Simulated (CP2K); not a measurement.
**AlH2OF (SMILES [OH][AlH][F]) at GFN2-xTB**

What is the energy change on altering one bond length of AlH2OF at GFN2-xTB? 

The calculation is run with CP2K 2026.2.

1 further run of the same task is left out (set aside as unsound or not needed).

### Step 1. The molecule

The species is AlH2OF (5 atoms), meant as a singlet with charge 0. As SMILES, `[OH][AlH][F]`. Geometry: a GFN2-xTB relaxation, a rough one for these elements and not checked as a minimum. This is one conformer, not always the lowest.

Bond lengths: O1–Al2 1.635 Å, Al2–F3 1.650 Å, O1–H4 0.946 Å, Al2–H5 1.492 Å. Angles: O1–Al2–F3 123.4°, O1–Al2–H5 119.8°, F3–Al2–H5 116.9°, Al2–O1–H4 177.6°.

### Step 2. Energy and gradient at GFN2-xTB

The input, qs.inp:

```
&FORCE_EVAL
  METHOD QUICKSTEP
  &DFT
    &QS
      METHOD XTB
      EPS_DEFAULT 1.0E-10
      &XTB
        GFN_TYPE TBLITE
        &TBLITE
          METHOD GFN2
        &END TBLITE
        CHECK_ATOMIC_CHARGES F
      &END XTB
    &END QS
    &POISSON
      PERIODIC NONE
      POISSON_SOLVER ANALYTIC
    &END POISSON
    &SCF
      SCF_GUESS ATOMIC
      EPS_SCF 1.0E-07
      MAX_SCF 150
      ADDED_MOS 4
      &DIAGONALIZATION
        ALGORITHM STANDARD
      &END DIAGONALIZATION
      &MIXING
        METHOD DIRECT_P_MIXING
        ALPHA 0.4
      &END MIXING
      &SMEAR ON
        METHOD FERMI_DIRAC
        ELECTRONIC_TEMPERATURE [K] 300
      &END SMEAR
    &END SCF
    &PRINT
      &MOMENTS
        PERIODIC F
        REFERENCE COM
        MAX_MOMENT 1
      &END MOMENTS
      &MO ON
        ENERGIES T
        OCCUPATION_NUMBERS T
        NDIGITS 6
        &EACH
          QS_SCF 0
        &END EACH
        ADD_LAST NUMERIC
      &END MO
      &HIRSHFELD OFF
      &END HIRSHFELD
    &END PRINT
  &END DFT
  # structure
  &SUBSYS
    # box in angstrom
    &CELL
      ABC 19.5 18.3 17.5
      PERIODIC NONE
    &END CELL
    &COORD
      O     -1.021720     0.325810    -0.327270
      Al     0.472970    -0.139110     0.144100
      F      0.778780    -1.566900     0.912060
      H     -1.871140     0.628670    -0.614330
      H      1.641100     0.751530    -0.114560
    &END COORD
    &TOPOLOGY
      &CENTER_COORDINATES
      &END CENTER_COORDINATES
    &END TOPOLOGY
  &END SUBSYS
  &PRINT
    &FORCES ON
    &END FORCES
  &END PRINT
&END FORCE_EVAL
&GLOBAL
  PROJECT_NAME qs
  RUN_TYPE ENERGY_FORCE
  PRINT_LEVEL MEDIUM
&END GLOBAL
```

Run with:

```console
$ OMP_NUM_THREADS=1 cp2k.psmp -i qs.inp -o qs.out
```

What it wrote, shortened:

```text
CP2K| version string:                                       CP2K version 2026.2
[...]
 GLOBAL| Method name                                                        CP2K
[...]
 GLOBAL| Run type                                                   ENERGY_FORCE
[...]
                             - Atoms:                                          5
[...]
                             - Spherical basis functions:                     19
[...]
 Number of electrons:                                                         18
[...]
  *** SCF run converged in    16 steps ***
[...]
  Fermi energy:                                                -0.27151599286302
[...]
 TB_DIPOLE| Moment [Debye]         -1.16216468       1.63085301      -1.00725596
 TB_DIPOLE| Derivative [a.u.]       0.00000000       0.00000000       0.00000000
[...]
 ENERGY| Total FORCE_EVAL ( QS ) energy [hartree]            -11.047664759370385
 FORCES| Atomic forces [hartree/bohr]
 FORCES|   Atom     x               y               z               |f|
 FORCES|      1 -6.34022279E-05  3.39300068E-05 -5.95917425E-05   9.33930599E-05
 FORCES|      2  3.20938011E-04 -3.60317540E-05  2.19756249E-04   3.90630647E-04
 FORCES|      3  4.17152201E-06  1.73102457E-05 -5.91784948E-05   6.17991946E-05
 FORCES|      4 -1.86260715E-04  5.19466948E-05 -6.85776185E-05   2.05169205E-04
 FORCES|      5 -7.54465896E-05 -6.71551933E-05 -3.24083927E-05   1.06076914E-04
 FORCES| Sum     3.81368114E-17 -3.12250226E-17  5.07271091E-17
 FORCES| Total atomic force                                       7.07294707E-17
[...]
```

It took 0.42 s on 1 thread of Arm Neoverse N1, shared host; peak memory 0.14 GiB.

### Step 3. The distorted shape

The input, molecule.inp:

```
&GLOBAL
    PROJECT_NAME molecule
    RUN_TYPE ENERGY_FORCE
    PRINT_LEVEL MEDIUM
&END

&FORCE_EVAL
    METHOD Quickstep
    &DFT
        CHARGE 0
        MULTIPLICITY 1
        &QS
            METHOD XTB
            EPS_DEFAULT 1.0E-10
            &XTB
                GFN_TYPE TBLITE
                &TBLITE
                    METHOD GFN2
                &END
                CHECK_ATOMIC_CHARGES F
            &END
        &END
        ! no periodic images
        &POISSON
            PERIODIC NONE
            POISSON_SOLVER ANALYTIC
        &END
        ! SCF settings
        &SCF
            SCF_GUESS ATOMIC
            EPS_SCF 1.0E-07
            MAX_SCF 150
            ADDED_MOS 4
            &DIAGONALIZATION
                ALGORITHM STANDARD
            &END
            &MIXING
                METHOD DIRECT_P_MIXING
                ALPHA 0.4
            &END
            &SMEAR ON
                METHOD FERMI_DIRAC
                ELECTRONIC_TEMPERATURE [K] 300
            &END
        &END
        ! extra output
        &PRINT
            &MOMENTS
                PERIODIC F
                REFERENCE COM
                MAX_MOMENT 1
            &END
            &MO ON
                ENERGIES T
                OCCUPATION_NUMBERS T
                NDIGITS 6
                &EACH
                    QS_SCF 0
                &END
                ADD_LAST NUMERIC
            &END
            &HIRSHFELD OFF
            &END
        &END
    &END
    ! atoms, cell and kinds
    &SUBSYS
        ! box in angstrom
        &CELL
            ABC [angstrom] 19.6 18.3 17.6
            PERIODIC NONE
        &END
        &COORD
            O     -0.936798     0.295531    -0.298571
            Al     0.557892    -0.169389     0.172799
            F      0.863702    -1.597179     0.940759
            H     -1.871140     0.628670    -0.614330
            H      1.726022     0.721251    -0.085861
        &END
        &TOPOLOGY
            &CENTER_COORDINATES
            &END
        &END
    &END
    &PRINT
        &FORCES ON
        &END
    &END
&END
```

Run with:

```console
$ OMP_NUM_THREADS=1 cp2k.psmp molecule.inp > molecule.out
```

What it wrote, shortened:

```text
CP2K| version string:                                       CP2K version 2026.2
[...]
 GLOBAL| Method name                                                        CP2K
[...]
 GLOBAL| Run type                                                   ENERGY_FORCE
[...]
                             - Atoms:                                          5
[...]
                             - Spherical basis functions:                     19
[...]
 Number of electrons:                                                         18
[...]
  *** SCF run converged in    15 steps ***
[...]
  Fermi energy:                                                -0.27235031390584
[...]
 TB_DIPOLE| Moment [Debye]         -1.28331194       1.68247139      -1.05241687
 TB_DIPOLE| Derivative [a.u.]       0.00000000       0.00000000       0.00000000
[...]
 ENERGY| Total FORCE_EVAL ( QS ) energy [hartree]            -11.041294582229844
 FORCES| Atomic forces [hartree/bohr]
 FORCES|   Atom     x               y               z               |f|
 FORCES|      1 -5.56806943E-02  2.00913459E-02 -1.89692017E-02   6.21597339E-02
 FORCES|      2 -1.44514566E-03  6.07995546E-04 -3.84559877E-04   1.61430817E-03
 FORCES|      3  2.77236842E-04 -1.44079511E-04  6.54505526E-05   3.19222410E-04
 FORCES|      4  5.67330310E-02 -2.03443577E-02  1.92183003E-02   6.32603570E-02
 FORCES|      5  1.15572179E-04 -2.10904284E-04  7.00106573E-05   2.50477619E-04
 FORCES| Sum    -6.34258271E-18 -3.08997619E-18  8.86335276E-18
 FORCES| Total atomic force                                       1.13285185E-17
[...]
```

Run time: 0.45 s. Hardware: 1 thread of Arm Neoverse N1, shared host; peak memory 0.14 GiB.

### Step 4. What came out

At GFN2-xTB:

```
                                                         quantity         value
                                        first shape: total energy  -11.04766 Eh
           first shape: dipole moment (from atomic charges alone)        2.24 D
                                         first shape: HOMO energy     -12.11 eV
                                         first shape: LUMO energy      -6.49 eV
                                       first shape: HOMO–LUMO gap       5.62 eV
                            first shape: largest force on an atom    0.020 eV/Å
                                    distorted shape: total energy  -11.04129 Eh
       distorted shape: dipole moment (from atomic charges alone)        2.36 D
                                     distorted shape: HOMO energy     -12.10 eV
                                     distorted shape: LUMO energy      -6.52 eV
                                   distorted shape: HOMO–LUMO gap       5.59 eV
                        distorted shape: largest force on an atom    3.253 eV/Å
energy change with the O1–H4 bond stretched from 0.946 to 1.041 Å      0.173 eV
```

What this shows: With the O1–H4 bond stretched from 0.946 to 1.041 Å the energy rises by 0.17 eV (4.0 kcal/mol). The dipole (first shape) comes from point charges on the atoms alone, without atomic dipoles, so it is partial. The dipole (distorted shape) comes from point charges on the atoms alone, without atomic dipoles, so it is partial.
